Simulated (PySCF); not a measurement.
Molecule: tetrahydrothiophene (SMILES C1CCSC1).

Bonds (- single, = double, # triple, : aromatic): C1-C2, C2-C3, C3-S4, S4-C5, C5-C1. C1 carries H6, H7; C2 carries H8, H9; C3 carries H10, H11; C5 carries H12, H13.

Frames of a GFN2-xTB Langevin trajectory at 200 K; GIAO PBE0/pcSseg-1 shieldings in PySCF 2.14.0 with density-fitted response routines, gas phase, non-relativistic; equivalent atoms averaged within each frame.

Chemical shifts δ = σref − σ; ¹³C (σ = 186.93 ppm), ¹H (σ = 31.72 ppm) against TMS; CS2 for ³³S (σ = 503.73 ppm), all at this level. The references are static minima.

**Question.** How do the shifts (ppm) fluctuate along the trajectory?

**Answer.** 
| time (fs) | C3/C5 | C1/C2 | S4 | H10/H11/H12/H13 | H6/H7/H8/H9 |
| --- | --- | --- | --- | --- | --- |
| optimised geometry | 36.8 | 34.3 | -22 | 2.85 | 1.77 |
| 250 | 39.0 | 34.0 | -32 | 2.97 | 1.93 |
| 425 | 36.4 | 36.0 | 4 | 2.41 | 2.24 |
| 625 | 38.7 | 36.3 | 16 | 3.32 | 2.27 |
| 800 | 28.5 | 33.8 | -55 | 2.40 | 1.54 |
| 1000 | 33.6 | 32.2 | 4 | 3.20 | 1.91 |
| mean of frames | 35.2 | 34.4 | -13 | 2.86 | 1.98 |
| standard deviation | 4.3 | 1.7 | 30 | 0.44 | 0.30 |

5 frames give an uncertainty of the mean of about the standard deviation over 2.2 at best, since frames this close in time may not be independent; classical motion lacks zero-point vibration, and the reference would need the same averaging.

Cost: 6 timed runs behind this (PBE0/pcSseg-1 NMR shielding; inputs of 13 atoms) took 8.5 to 13 s of wall time each (median 8.6 s), on one thread of Arm Neoverse V1 (where recorded). Some hosts were shared, so the times are rough.
